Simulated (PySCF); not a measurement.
Isomers of C2H3NS, one conformer each; single-point electronic energies without zero-point terms and without any empirical dispersion term.

Level: wB97X-D/pcSseg-2 in PySCF, non-relativistic, each on one gas-phase PBE0-D3(BJ)/def2-TZVP geometry that isn't relaxed in the solvent. The solvent is an IEF-PCM continuum (Bondi radii, 1.10 Å for H, scaled by 1.2). Only the electrostatic response of the medium enters.

```csv
isomer,"relative energy, gas (kcal/mol)",dipole (D)
"methylisothiocyanate, `CN=C=S`",0.0,3.75
"methyl thiocyanate, `CSC#N`",7.5,4.27
```

Q: How do the relative energies look in chloroform (ε = 4.711)?

A: 
| isomer | relative energy, solvent (kcal/mol) | E(solvent) − E(gas) (kcal/mol) | dipole in solvent (D) |
| --- | --- | --- | --- |
| methylisothiocyanate, `CN=C=S` | 0.0 | -3.0 | 4.78 |
| methyl thiocyanate, `CSC#N` | 5.8 | -4.7 | 5.26 |

The order is unchanged. methyl thiocyanate, `CSC#N` gains most from the continuum, and it has the largest gas-phase dipole. The gains span 1.7 kcal/mol, the gas-phase energies 7.5 kcal/mol.

Cost: 4 timed runs behind this (wB97X-D/pcSseg-2 NMR shielding; inputs of 7 atoms) took 18 to 20 s of wall time each, on one thread of Intel Xeon Platinum 8259CL. The hosts were shared, so the times are rough.
